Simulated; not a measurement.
A calculation on 1T (CdI2-type) PdTe2 returned lattice constant a 4.009 Å, lattice parameter c 5.037 Å.

### Question
Which level of theory produced these numbers?
A) LDA
B) PBE0
C) PBE-D4
D) PBEsol

### Answer
A, LDA

The others give: PBE0 4.059 Å, 5.159 Å; PBEsol 4.040 Å, 5.070 Å; PBE-D4 4.053 Å, 5.058 Å.

Unless a cell is named, each level is at its own relaxed cell (LDA 23.37, PBE-D4 23.98, PBE0 24.53, PBEsol 23.89 Å³/atom).

Caveats: the cell comes from a level without a dispersion term, which matters for the spacing of layers, chains or molecules (PBE0, PBEsol, LDA). The program's density-functional and Hartree–Fock values are scalar-relativistic unless marked +SOC, with PAW data made under PBE.
